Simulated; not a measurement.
Basis-set extrapolation for C4H10S (`CCCCS`) (PBE0-D4/def2-TZVP geometry, frozen core, the Gaussian-basis code of the program). Multiplicity 1, RHF reference.

```json
{"": "HF", "def2-TZVPP": "-554.899551", "def2-QZVPP": "-554.918550"}
{"": "MP2 correlation", "def2-TZVPP": "-0.886009", "def2-QZVPP": "-0.945686"}
{"": "CCSD(T) correlation", "def2-TZVPP": "-0.988266", "def2-QZVPP": "not run"}
```

Energies in hartree. Use E(X) = E(∞) + A·exp(−7.88·√X) for Hartree–Fock and E(X) = E(∞) + B·X^(−2.97) for correlation, with X = 3 and 4, and add CCSD(T) minus MP2 of the smaller set to the MP2 limit.

Question: What is the CCSD(T) energy at the basis-set limit?

Answer: HF limit: -554.918550 + (-0.018999) × 0.13774 = -554.92117. MP2 limit: -0.945686 + (-0.059677) × 0.74074 = -0.98989. Higher-order term: -0.988266 − (-0.886009) = -0.10226. Total: -556.01332 hartree, 3.42 eV below CCSD(T)/def2-TZVPP.

Wall-clock times of runs on this molecule (15 atoms): PBE0-D4/def2-TZVPP single point, 4.6 s; CCSD(T)/def2-TZVPP single point, 18 min. They ran on 4 threads of Arm Neoverse V1. The hosts were shared, so the times are rough. The program was a development build.
